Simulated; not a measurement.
## 1T (CdI2-type) PdTe₂: properties by level of theory

```json
[
 {"level (code)": "LDA", "lattice constant a (Å)": "4.009", "c axis length (Å)": "5.037", "formation enthalpy (eV/atom)": "-0.378"},
 {"level (code)": "revPBE", "lattice constant a (Å)": "4.126", "c axis length (Å)": "…", "formation enthalpy (eV/atom)": "-0.306"},
 {"level (code)": "PBE-D3(BJ)", "lattice constant a (Å)": "4.049", "c axis length (Å)": "…", "formation enthalpy (eV/atom)": "-0.347"},
 {"level (code)": "PBE-D4", "lattice constant a (Å)": "4.052", "c axis length (Å)": "…", "formation enthalpy (eV/atom)": "-0.373"},
 {"level (code)": "rVV10", "lattice constant a (Å)": "…", "c axis length (Å)": "…", "formation enthalpy (eV/atom)": "-0.291"},
 {"level (code)": "PBE0", "lattice constant a (Å)": "…", "c axis length (Å)": "5.159", "formation enthalpy (eV/atom)": "…"}
]
```

Complete the blanks.


- revPBE, c axis length (Å): 5.279
- PBE-D3(BJ), c axis length (Å): 5.045
- PBE-D4, c axis length (Å): 5.060
- rVV10, lattice constant a (Å): 4.136
- rVV10, c axis length (Å): 5.291
- PBE0, lattice constant a (Å): 4.059
- PBE0, formation enthalpy (eV/atom): -0.399

Caveats: LDA has no dispersion term either, though it tends to give short spacings of layers, chains or molecules (LDA); an element that serves as reference has a cell well above its measured volume (revPBE); for a layered or molecular solid the relaxed cell lies over 5 % above the published volume, where the minimum can be shallow (revPBE, rVV10); the cell comes from a level without a dispersion term, which matters for the spacing of layers, chains or molecules (revPBE, PBE0). The program's density-functional and Hartree–Fock values are scalar-relativistic unless marked +SOC, with PAW data made under PBE.

Static lattice: no zero-point or thermal effects.
